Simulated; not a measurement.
Born–Oppenheimer molecular dynamics of BH7NP (10 atoms, charge 0, multiplicity 1). It starts at the highest image of a converged band. Of that band: Neighbouring images differ by up to 1.4 eV, so the band resolves the path poorly. A vibrational analysis at the climbing image gives one clearly imaginary mode, 755i cm⁻¹: a first-order saddle point.

All numbers below come from RKS r2SCAN-D4/6-31G* in the program.

| Property | Result |
| --- | --- |
| ensemble | NVE (velocity Verlet) |
| time step | 0.5 fs |
| steps asked | 200 |
| starting velocities drawn for | 300 K |
| seed | 4918 |

First frame:

```xyz
10
Properties=species:S:1:pos:R:3
B 0.170 -0.336 0.015
H -0.138 -0.792 1.088
N 1.595 -0.254 -0.354
H 1.695 -0.742 -1.252
H 1.796 0.713 -0.627
H -0.724 -0.031 -0.746
P 0.100 2.796 1.344
H 1.448 2.348 1.442
H 0.107 2.779 -0.080
H -0.425 1.473 1.441
```

Problem. What does the run give?

Solution. The run went to its last step.

| Property | Result |
| --- | --- |
| steps done | 200 |
| time covered | 100 fs |
| mean temperature over the second half | 881 K |
| spread of the potential energy over the second half | 21.2 meV per atom |
| mean potential energy of the second half above the start | -60.1 meV per atom |

The conserved energy stayed within 0.17 meV per atom of its start (net change -0.069 meV per atom), so the integration is sound. The kinetic energy rose, since the run started high on the potential surface and went downhill. It ends in pieces (BH4N + H3P), so much of that is their flight and rotation, not heat. A run of 0.1 ps of so small a system gives no equilibrium averages. The orbitals stay closed-shell, which can raise the energy where a bond breaks towards radicals; this wasn't checked here.

Problem. What happens to the structure?

Solution. Between its relaxed ends the band would form B1–P7, H2–H10 and break B1–H2, P7–H10. These pairs go: B1–P7 3.40 → 4.03 Å, H2–H10 2.31 → 4.33 Å, B1–H2 1.21 → 1.25 Å, P7–H10 1.43 → 1.43 Å. In the last frame they stand as before the step (other bonds may differ from the relaxed reactants and products). It ends as BH4N + H3P. Pairs count as bonded within 1.25 times the sum of covalent radii (0.12 Å more for H–H). This is one draw of velocities; another would differ in detail.

Problem. How do temperature and energy run in time?

Solution. 
| time (fs) | T (K) | potential energy less start (eV) | conserved less start (meV/atom) |
| --- | --- | --- | --- |
| 0 | 300 | 0.000 | 0.00 |
| 5 | 170 | 0.135 | 0.07 |
| 10 | 192 | 0.113 | 0.07 |
| 15 | 267 | 0.035 | 0.06 |
| 20 | 357 | -0.058 | 0.06 |
| 25 | 752 | -0.467 | 0.06 |
| 30 | 1302 | -1.037 | -0.07 |
| 35 | 902 | -0.622 | 0.02 |
| 40 | 533 | -0.240 | 0.07 |
| 45 | 696 | -0.410 | 0.03 |
| 50 | 1016 | -0.741 | -0.04 |
| 55 | 936 | -0.657 | 0.03 |
| 60 | 754 | -0.470 | -0.02 |
| 65 | 507 | -0.213 | 0.09 |
| 70 | 1172 | -0.904 | -0.17 |
| 75 | 1025 | -0.750 | 0.00 |
| 80 | 877 | -0.597 | -0.05 |
| 85 | 536 | -0.244 | 0.03 |
| 90 | 958 | -0.682 | -0.11 |
| 95 | 1052 | -0.778 | -0.02 |
| 100 | 1042 | -0.768 | -0.07 |

Time of the run: 9.8 min on 1 thread of Arm Neoverse V2, with other jobs on the host, peak memory 0.12 GiB.
